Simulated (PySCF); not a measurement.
Two species compared at the same levels of theory.

First species: C₃H₁₀AsBO₂.
InChI=1S/C3H10AsBO2/c1-6-5(3-4)7-2/h3-4H2,1-2H3

Second species: H2S.
Geometry (PBE0-D3(BJ)/def2-SVP, Å), atoms numbered from 1 in this order:
```
atom  x, y, z in Å
S1    -0.6197   -0.0135   -0.1157
H2     0.3081    0.9208    0.1787
H3     0.2951   -1.0046   -0.0828
```

Levels: wB97X-D/def2-SVPD for dipole moment, HOMO energy, LUMO energy, HOMO–LUMO gap, static isotropic polarisability and electronic spatial extent ⟨r²⟩ about the centre of nuclear charge; TDDFT wB97X-D/def2-SVPD for lowest singlet excitation; TDA wB97X-D/def2-SVPD for lowest triplet excitation (Tamm–Dancoff); ΔSCF wB97X-D/def2-SVPD for vertical ionisation energy; PBE0-D3(BJ)/def2-SVP for rotational constant A and rotational constant C. Geometries: PBE0-D3(BJ)/def2-SVP. All species are isolated and taken at one optimised geometry, non-relativistic unless stated. Electronic properties by PySCF.

The conformers computed, where there is a choice (atom-mapped SMILES and torsion angles):
- `[CH3:1][O:2][B:3]([CH2:4][AsH2:5])[O:6][CH3:7]`: C1–O2–B3–C4 179°, O2–B3–C4–As5 -1°, O2–B3–O6–C7 179°, H–As5–C4–B3 162°, H–As5–C4–B3 70°

```csv
property,column X,column Y
dipole moment,1.10 D,2.41 D
HOMO energy,-9.47 eV,-8.75 eV
LUMO energy,1.68 eV,1.63 eV
HOMO–LUMO gap,11.15 eV,10.38 eV
lowest singlet excitation,6.16 eV,6.33 eV
lowest triplet excitation (Tamm–Dancoff),5.72 eV,5.56 eV
static isotropic polarisability,24.4 au,91.3 au
vertical ionisation energy,10.51 eV,9.19 eV
electronic spatial extent ⟨r²⟩ about the centre of nuclear charge,44 bohr²,1590 bohr²
rotational constant A,304.145 GHz,2.621 GHz
rotational constant C,141.793 GHz,0.675 GHz
```

**Question.** Which column belongs to which species?

**Answer.** Column X is the second species and column Y the first. The first has 17 atoms and 82 electrons, the second 3 and 18.

**Question.** How does each property change from the first species to the second?

**Answer.** dipole moment -1.31 D; HOMO energy -0.72 eV; LUMO energy +0.05 eV; HOMO–LUMO gap +0.77 eV; lowest singlet excitation -0.17 eV; lowest triplet excitation (Tamm–Dancoff) +0.16 eV; static isotropic polarisability -66.9 au; vertical ionisation energy +1.32 eV; electronic spatial extent ⟨r²⟩ about the centre of nuclear charge -1546 bohr²; rotational constant A +301.524 GHz; rotational constant C +141.118 GHz.

On the first: The dipole matches unit charges of opposite sign 0.50 Å apart (1 e·Å = 4.8032 D). The principal polarisabilities are 74.9, 94.2 and 104.8 au; their mean is the isotropic value. The calculation is non-relativistic and has no spin–orbit coupling, an omission that weighs most on arsenic.

On the second: The principal polarisabilities are 24.0, 24.2 and 24.8 au; their mean is the isotropic value. In wavenumbers S1 is 49600 cm⁻¹ (1 eV = 8065.54 cm⁻¹).

Wall times with 3 to 17 atoms in the input: PBE0-D3(BJ)/def2-SVP geometry optimisation (2 runs), 1.4 to 80 s each; TDDFT wB97X-D/def2-SVPD (2 runs), 1.1 s to 1.9 min each. They ran on one thread of Arm Neoverse V1. The times give a sense of scale, and aren't a controlled comparison. The hosts were shared with other jobs.
